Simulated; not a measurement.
Reaction (atomization): `FC1CC(=S)O1` → 3 C• + F• + 3 H• + O• + S•

Gas-phase electronic energies from the program, PBE0-D4/def2-TZVP geometries. CCSD(T)/CBS adds triple-zeta CCSD(T) − MP2 to the extrapolated MP2 energy (def2 sets, frozen cores). This one scheme is used for every species, atoms too. For atomizations the MP2-based limit and the directly extrapolated one differ by several kJ/mol either way, and by 10 to 25 for some Ge, Se and Sn compounds, so smaller differences from it don't rank the levels. Functionals use def2-TZVPP. HSE06 is defined as in plane-wave codes. Open shells (•) are unrestricted, without spin–orbit coupling. Spin–orbit coupling would lower the free atoms: a little for C, F, O, S.

`FC1CC(=S)O1`:

```xyz
9

F    -0.900   -1.839   -0.211
C     0.134   -0.984   -0.081
C    -0.165    0.285    0.701
C     0.094    0.959   -0.623
S     0.173    2.445   -1.203
O     0.309   -0.217   -1.279
H     1.034   -1.557    0.150
H    -1.198    0.355    1.041
H     0.520    0.554    1.503
```

Problem. What is ΔE at CCSD(T)/CBS? (Estimate.)

Solution. The calculation gave: +3741.9 kJ/mol.

Problem. What do these levels give: LDA (SPW92), ωB97X-V, PBE, PBE0, HSE06, MP2/CBS(def2)? (An estimate is asked.)

Solution. Computed: LDA (SPW92) 4504.5, ωB97X-V 3769.2, PBE 3920.5, PBE0 3788.7, HSE06 3794.7, MP2/CBS(def2) 3881.5 kJ/mol.

Largest T1 diagnostic among the species: 0.016.

From BLYP to BHLYP (50 % exact exchange), in def2-TZVPP and without D4, ΔE moves by −201.8 kJ/mol: exact exchange takes away binding that semilocal exchange gives to molecules. At CCSD(T), def2-SVP lies −195.6 kJ/mol from the extrapolated value and def2-TZVPP −108.1 kJ/mol: correlation converges slowly with the basis, and small sets miss more of it in the bonded molecule than in its fragments.

Wall times of runs on species here (9 atoms): PBE0-D4/def2-TZVPP single point, 2.5 s; CCSD(T)/def2-SVP single point, 4.9 s; wB97X-V/def2-TZVPP single point, 5.5 s; PBE0-D4/def2-TZVP relaxation, 24 s; CCSD(T)/def2-TZVPP single point, 2 min; PBE0-D4/def2-TZVP vibrational analysis, 2 min. They ran on 4 threads of AMD EPYC 7B13. The hosts were shared, so the times are rough. The program was a development build.
